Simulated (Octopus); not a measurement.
# H2S (hydrogen sulfide), step by step, part 4 of 4

Octopus 16.4. Earlier steps stand in the parts before.

## 5. The distorted shape: energy and forces at PZ81 LDA (scalar, in the pseudopotentials, standard potentials, box margin 4.5 angstrom, extra states 0, grid spacing 0.133 angstrom, mix field default) (run 20)

Started as:

```console
OMP_NUM_THREADS=1 octopus > gs.log
```

What it wrote:

```text
Version                : 16.4
************************** Calculation Mode **************************
Input: [CalculationMode = gs]
Input: [SpinComponents = unpolarized]
******************************* Space ********************************
Octopus will run in 3 dimension(s).
Octopus will treat the system as periodic in 0 dimension(s).
Input: [AllElectronType = no]
Input: [PseudopotentialSet = standard]
Reading Coordinates from Coordinates block
****************************** Species *******************************
  Species 'S'
    type             : pseudopotential
    file format      : PSF
    valence charge   : 6.0
    atomic number    :  16
    form on file     : semilocal
    orbital origin   : calculated
    lmax             : 2
    llocal           : 0
    projectors per l : 1
    total projectors : 2
    application form : kleinman-bylander
    orbitals         : 16
    bound orbitals   :  4
  Species 'H'
    type             : pseudopotential
    file format      : PSF
    valence charge   : 1.0
    atomic number    :   1
    form on file     : semilocal
    orbital origin   : calculated
    lmax             : 0
    llocal           : 0
    projectors per l : 1
    total projectors : 0
    application form : local
    orbitals         : 16
    bound orbitals   :  1
***************************** Symmetries *****************************
Symmetry elements : (sigma)
Symmetry group    : Cs
Input: [CurvMethod = curv_affine]
Input: [DerivativesStencil = stencil_star]
Input: [SmearingFunction = semiconducting]
Input: [SymmetrizeDensity = no]
******************************* States *******************************
Total electronic charge  =        8.000
Number of states         =        4
States block-size        =        4
************************** Parallelization ***************************
Info: Octopus will run in *serial*
******************************** Grid ********************************
Simulation Box:
  Type = minimum
  Radius  [A] =   4.500
Main mesh:
  Spacing [A] = ( 0.133, 0.133, 0.133)    volume/point [A^3] =      0.00235
  # inner mesh =     230753
  # total mesh =     299831
  Grid Cutoff [eV] =  2125.785100    Grid Cutoff [Ry] =   156.242337
Input: [StatesPack = yes]
Input: [StatesOrthogonalization = cholesky_serial]
Info: the XCFunctional has been selected to match the pseudopotentials
      used in the calculation.
**************************** Theory Level ****************************
Input: [TheoryLevel = kohn_sham]
Exchange-correlation:
  Exchange
    Slater exchange (LDA)
  Correlation
    Perdew & Zunger (Modified) (LDA)
****************************** Hartree *******************************
Input: [DressedOrbitals = no]
The chosen Poisson solver is 'interpolating scaling functions'
Input: [FilterPotentials = filter_TS]
Info: Pseudopotential for S
  Radii for localized parts:
    local part     =  1.1 A
    non-local part =  1.1 A
    orbitals       =  4.6 A
Info: Pseudopotential for H
  Radii for localized parts:
    local part     =  1.1 A
    non-local part =  0.0 A
    orbitals       =  4.6 A
Input: [RelativisticCorrection = non_relativistic]
Input: [DFTULevel = dft_u_none]
Input: [MagneticConstrain = 0]
****************** Approximate memory requirements *******************
Mesh
  global  :       2.3 MiB
  local   :       9.2 MiB
  total   :      11.4 MiB
States
  real    :       9.2 MiB (par_kpoints + par_states + par_domains)
  complex :      18.3 MiB (par_kpoints + par_states + par_domains)
Info: Generating external potential
      done.
Input: [InteractionTiming = timing_exact]
Info: Octopus initialization completed.
Info: Starting calculation mode.
Info: Allocating ground state wave-functions
      Block       1 contains       4 states:       1 -       4
Info: Ground-state allocation done.
**************************** Eigensolver *****************************
Input: [Eigensolver = cg]
Input: [Preconditioner = pre_filter]
Input: [PreconditionerFilterFactor = 0.5000]
Input: [SubspaceDiagonalization = standard]
Input: [MixField = potential] (what to mix during SCF cycles)
Input: [MixingScheme = broyden]
Info: Mixing uses    4 steps and restarts after   20 steps.
Input: [LCAOStart = lcao_states]
Input: [LCAOScaleFactor = 1.000]
Input: [LCAOMaximumOrbitalRadius = 10.58 A]
Info: Double-precision storage for     2 extra orbitals will be allocated.
Info: Unnormalized total charge =      7.999597
Info: Renormalized total charge =      8.000000
Info: Setting up Hamiltonian.
Info: Performing initial LCAO calculation with      6 orbitals.
Info: Getting Hamiltonian matrix elements.
Eigenvalues [eV]
 #st  Spin   Eigenvalue      Occupation
   1   --   -19.743369       2.000000
   2   --   -11.677132       2.000000
   3   --   -10.171055       2.000000
   4   --    -7.981822       2.000000
Info: Ground-state restart information will be written to 'restart/gs'.
Info: SCF using real wavefunctions.
Info: Starting SCF iteration.
*********************** SCF CYCLE ITER #    1 ************************
 etot  = -3.28343429E+02 abs_ev   =  3.30E+00 rel_ev   =  3.22E-02
 ediff =        1.21E+01 abs_dens =  1.22E+00 rel_dens =  1.52E-01
Converged eigenvectors: 0
#  State  Eigenvalue [eV]  Occupation    Error
      1      -20.185819    2.000000   ( 6.9E-02)
      2      -12.427212    2.000000   ( 8.0E-02)
      3      -10.537889    2.000000   ( 6.1E-02)
      4       -8.070963    2.000000   ( 3.0E-02)
                                                                     ^
*********************** SCF CYCLE ITER #    2 ************************
 etot  = -3.22365168E+02 abs_ev   =  5.57E+00 rel_ev   =  5.75E-02
 ediff =        2.20E-01 abs_dens =  2.26E-01 rel_dens =  2.83E-02
Converged eigenvectors: 0
#  State  Eigenvalue [eV]  Occupation    Error
      1      -19.382599    2.000000   ( 1.0E-02)
      2      -11.830365    2.000000   ( 1.2E-02)
      3       -9.912335    2.000000   ( 1.0E-02)
      4       -7.312993    2.000000   ( 6.5E-03)
                                                                     ^
[eigenvalue tables of the cycles between left out]
*********************** SCF CYCLE ITER #    3 ************************
 etot  = -3.13192730E+02 abs_ev   =  5.80E+00 rel_ev   =  6.37E-02
 ediff =        3.37E-01 abs_dens =  1.59E-01 rel_dens =  1.98E-02
*********************** SCF CYCLE ITER #    4 ************************
 etot  = -3.09276621E+02 abs_ev   =  2.35E+00 rel_ev   =  2.65E-02
 ediff =        1.44E-01 abs_dens =  7.66E-02 rel_dens =  9.58E-03
*********************** SCF CYCLE ITER #    5 ************************
 etot  = -3.09714591E+02 abs_ev   =  1.29E-01 rel_ev   =  1.45E-03
 ediff =        1.61E-02 abs_dens =  2.86E-02 rel_dens =  3.58E-03
*********************** SCF CYCLE ITER #    6 ************************
 etot  = -3.09328680E+02 abs_ev   =  2.78E-01 rel_ev   =  3.14E-03
 ediff =        1.42E-02 abs_dens =  9.33E-03 rel_dens =  1.17E-03
*********************** SCF CYCLE ITER #    7 ************************
 etot  = -3.09365108E+02 abs_ev   =  6.05E-02 rel_ev   =  6.83E-04
 ediff =        1.34E-03 abs_dens =  2.69E-03 rel_dens =  3.36E-04
*********************** SCF CYCLE ITER #    8 ************************
 etot  = -3.09530876E+02 abs_ev   =  1.13E-01 rel_ev   =  1.27E-03
 ediff =        6.09E-03 abs_dens =  2.61E-03 rel_dens =  3.26E-04
*********************** SCF CYCLE ITER #    9 ************************
 etot  = -3.09476276E+02 abs_ev   =  3.83E-02 rel_ev   =  4.32E-04
 ediff =        2.01E-03 abs_dens =  1.23E-03 rel_dens =  1.53E-04
*********************** SCF CYCLE ITER #   10 ************************
 etot  = -3.09498424E+02 abs_ev   =  1.24E-02 rel_ev   =  1.40E-04
 ediff =        8.14E-04 abs_dens =  5.25E-04 rel_dens =  6.56E-05
*********************** SCF CYCLE ITER #   11 ************************
 etot  = -3.09503877E+02 abs_ev   =  3.47E-03 rel_ev   =  3.91E-05
 ediff =        2.00E-04 abs_dens =  1.79E-04 rel_dens =  2.24E-05
*********************** SCF CYCLE ITER #   12 ************************
 etot  = -3.09500068E+02 abs_ev   =  2.49E-03 rel_ev   =  2.81E-05
 ediff =        1.40E-04 abs_dens =  6.46E-05 rel_dens =  8.08E-06
*********************** SCF CYCLE ITER #   13 ************************
 etot  = -3.09499438E+02 abs_ev   =  2.73E-04 rel_ev   =  3.08E-06
 ediff =        2.32E-05 abs_dens =  2.66E-05 rel_dens =  3.32E-06
*********************** SCF CYCLE ITER #   14 ************************
 etot  = -3.09500027E+02 abs_ev   =  5.11E-04 rel_ev   =  5.76E-06
 ediff =        2.16E-05 abs_dens =  2.06E-05 rel_dens =  2.58E-06
*********************** SCF CYCLE ITER #   15 ************************
 etot  = -3.09499998E+02 abs_ev   =  3.41E-05 rel_ev   =  3.84E-07
 ediff =        1.06E-06 abs_dens =  1.05E-05 rel_dens =  1.31E-06
*********************** SCF CYCLE ITER #   16 ************************
 etot  = -3.09499985E+02 abs_ev   =  9.57E-06 rel_ev   =  1.08E-07
 ediff =        4.52E-07 abs_dens =  1.05E-06 rel_dens =  1.31E-07
Converged eigenvectors: 0
#  State  Eigenvalue [eV]  Occupation    Error
      1      -18.212082    2.000000   ( 4.4E-07)
      2      -10.739721    2.000000   ( 3.7E-07)
      3       -9.056025    2.000000   ( 1.8E-07)
      4       -6.354986    2.000000   ( 2.8E-07)
                                                                     ^
*********************** SCF CYCLE ITER #   17 ************************
 etot  = -3.09499980E+02 abs_ev   =  6.36E-06 rel_ev   =  7.16E-08
 ediff =        1.94E-07 abs_dens =  3.90E-06 rel_dens =  4.88E-07
Converged eigenvectors: 0
#  State  Eigenvalue [eV]  Occupation    Error
      1      -18.212083    2.000000   ( 5.4E-07)
      2      -10.739722    2.000000   ( 3.8E-07)
      3       -9.056022    2.000000   ( 3.9E-07)
      4       -6.354982    2.000000   ( 3.5E-07)
                                                                     ^
Info: SCF converged in   17 iterations
** Warning:
**   Some of the states are not fully converged!
Info: Number of matrix-vector products:        847
Octopus emitted 1 warning.
```

Wall time 12 s (1 thread of Arm Neoverse V2, shared host); peak memory 0.18 GiB.

## 6. The series

| run | level | grid spacing | sweep point | partner | energy (Eh) | dipole moment (D) | HOMO energy (eV) | wall time |
| --- | --- | --- | --- | --- | --- | --- | --- | --- |
| 1 | PBE (scalar, in the pseudopotentials, hscv_lda potentials, box margin 4.5 angstrom, extra states 0, grid spacing 0.195 angstrom, mix field default) | 0.195 | 4 | base | -11.455547 | 0.98 | -6.31 | 4.5 s |
| 2 | UPBE (scalar, in the pseudopotentials, hscv_lda potentials, box margin 4.5 angstrom, extra states 0, grid spacing 0.195 angstrom, mix field default) | 0.195 | 4 | cation | -11.074652 | – | -16.87 | 7.8 s |
| 3 | PBE (scalar, in the pseudopotentials, hscv_lda potentials, box margin 4.5 angstrom, extra states 0, grid spacing 0.172 angstrom, mix field default) | 0.172 | 5 | base | -11.454915 | 0.98 | -6.31 | 6.6 s |
| 4 | UPBE (scalar, in the pseudopotentials, hscv_lda potentials, box margin 4.50002 angstrom, extra states 0, grid spacing 0.171983 angstrom, mix field default) | 0.171983 | 5 | cation | -11.074031 | – | -16.87 | 13 s |
| 5 | PBE (scalar, in the pseudopotentials, hscv_lda potentials, box margin 4.5 angstrom, extra states 0, grid spacing 0.15 angstrom, mix field default) | 0.15 | 6 | base | -11.454317 | 0.97 | -6.31 | 13 s |
| 6 | UPBE (scalar, in the pseudopotentials, hscv_lda potentials, box margin 4.5 angstrom, extra states 0, grid spacing 0.15 angstrom, mix field default) | 0.15 | 6 | cation | -11.073543 | – | -16.87 | 21 s |
| 7 | PBE (scalar, in the pseudopotentials, hscv_lda potentials, box margin 4.5 angstrom, extra states 0, grid spacing 0.132 angstrom, mix field default) | 0.132 | 7 | base | -11.454905 | 0.97 | -6.31 | 19 s |
| 8 | UPBE (scalar, in the pseudopotentials, hscv_lda potentials, box margin 4.5 angstrom, extra states 0, grid spacing 0.132 angstrom, mix field default) | 0.132 | 7 | cation | -11.074109 | – | -16.87 | 31 s |
| 9 | PBE (scalar, in the pseudopotentials, hscv_lda potentials, box margin 4.5 angstrom, extra states 0, grid spacing 0.117 angstrom, mix field default) | 0.117 | 8 | base | -11.454771 | 0.97 | -6.31 | 29 s |
| 10 | UPBE (scalar, in the pseudopotentials, hscv_lda potentials, box margin 4.5 angstrom, extra states 0, grid spacing 0.117 angstrom, mix field default) | 0.117 | 8 | cation | -11.074065 | – | -16.87 | 52 s |
| 11 | PZ81 LDA (scalar, in the pseudopotentials, standard potentials, box margin 4.5 angstrom, extra states 0, grid spacing 0.221 angstrom, mix field default) | 0.221 | 4 | base | -11.383359 | 0.99 | -6.39 | 2.3 s |
| 12 | PZ81 LDA (scalar, in the pseudopotentials, standard potentials, box margin 4.5 angstrom, extra states 0, grid spacing 0.221 angstrom, mix field default) | 0.221 | 4 | S1–H2 1.48 Å | -11.377979 | 1.00 | -6.36 | 2.5 s |
| 13 | PZ81 LDA (scalar, in the pseudopotentials, standard potentials, box margin 4.5 angstrom, extra states 0, grid spacing 0.196 angstrom, mix field default) | 0.196 | 5 | base | -11.380776 | 1.00 | -6.39 | 3.6 s |
| 14 | PZ81 LDA (scalar, in the pseudopotentials, standard potentials, box margin 4.50002 angstrom, extra states 0, grid spacing 0.196007 angstrom, mix field default) | 0.196007 | 5 | S1–H2 1.48 Å | -11.375283 | 1.00 | -6.36 | 3.6 s |
| 15 | PZ81 LDA (scalar, in the pseudopotentials, standard potentials, box margin 4.5 angstrom, extra states 0, grid spacing 0.17 angstrom, mix field default) | 0.17 | 6 | base | -11.379993 | 1.00 | -6.39 | 5.7 s |
| 16 | PZ81 LDA (scalar, in the pseudopotentials, standard potentials, box margin 4.5 angstrom, extra states 0, grid spacing 0.17 angstrom, mix field default) | 0.17 | 6 | S1–H2 1.48 Å | -11.374429 | 1.01 | -6.36 | 5.7 s |
| 17 | PZ81 LDA (scalar, in the pseudopotentials, standard potentials, box margin 4.5 angstrom, extra states 0, grid spacing 0.15 angstrom, mix field default) | 0.15 | 7 | base | -11.379924 | 1.00 | -6.39 | 8.1 s |
| 18 | PZ81 LDA (scalar, in the pseudopotentials, standard potentials, box margin 4.5 angstrom, extra states 0, grid spacing 0.15 angstrom, mix field default) | 0.15 | 7 | S1–H2 1.48 Å | -11.374430 | 1.01 | -6.36 | 8.1 s |
| 19 | PZ81 LDA (scalar, in the pseudopotentials, standard potentials, box margin 4.50002 angstrom, extra states 0, grid spacing 0.132982 angstrom, mix field default) | 0.132982 | 8 | base | -11.379431 | 1.00 | -6.39 | 13 s |
| 20 | PZ81 LDA (scalar, in the pseudopotentials, standard potentials, box margin 4.5 angstrom, extra states 0, grid spacing 0.133 angstrom, mix field default) | 0.133 | 8 | S1–H2 1.48 Å | -11.373916 | 1.01 | -6.35 | 12 s |

Convergence of the total energy of singlet H2S with the grid spacing, against the last point:

```
grid spacing  from the last (mEh)  wall time
     0.195 Å               -0.776      4.5 s
     0.172 Å               -0.144      6.6 s
      0.15 Å               +0.454       13 s
     0.132 Å               -0.134       19 s
     0.117 Å               +0.000       29 s
```

Convergence of the dipole moment of singlet H2S with the grid spacing, against the last point:

| grid spacing | from the last (D) | wall time |
| --- | --- | --- |
| 0.195 Å | +0.0145 | 4.5 s |
| 0.172 Å | +0.0086 | 6.6 s |
| 0.15 Å | +0.0047 | 13 s |
| 0.132 Å | +0.0021 | 19 s |
| 0.117 Å | +0.0000 | 29 s |

## 7. What came out

This closing draws on all 4 parts.

```
                                                                                                quantity         value
                                                                   distorted shape, run 20: total energy  -11.37392 Eh
                                                                  distorted shape, run 20: dipole moment        1.01 D
                                                                    distorted shape, run 20: HOMO energy      -6.35 eV
                                                       distorted shape, run 20: largest force on an atom    2.224 eV/Å
                     vertical ionisation energy (to the doublet cation), PBE (run 1, grid spacing 0.195)     10.365 eV
                      vertical ionisation energy (to the doublet cation), PBE (run 5, grid spacing 0.15)     10.361 eV
                     vertical ionisation energy (to the doublet cation), PBE (run 7, grid spacing 0.132)     10.362 eV
                     vertical ionisation energy (to the doublet cation), PBE (run 9, grid spacing 0.117)     10.360 eV
energy change with the S1–H2 bond stretched from 1.341 to 1.475 Å, PZ81 LDA (run 11, grid spacing 0.221)      0.146 eV
 energy change with the S1–H2 bond stretched from 1.341 to 1.475 Å, PZ81 LDA (run 15, grid spacing 0.17)      0.151 eV
 energy change with the S1–H2 bond stretched from 1.341 to 1.475 Å, PZ81 LDA (run 17, grid spacing 0.15)      0.150 eV
```

**Reading.** For the total energy of singlet H2S to stay within 0.5 mEh of the last point, 0.172 Å is the first point of the series from which all later ones do (6.6 s against 29 s). For the dipole moment of singlet H2S to stay within 0.01 D of the last point, 0.172 Å is the first point of the series from which all later ones do (6.6 s against 29 s). Totals of different functionals can't be ranked against each other. All runs together took 4.4 min, the longest 52 s.
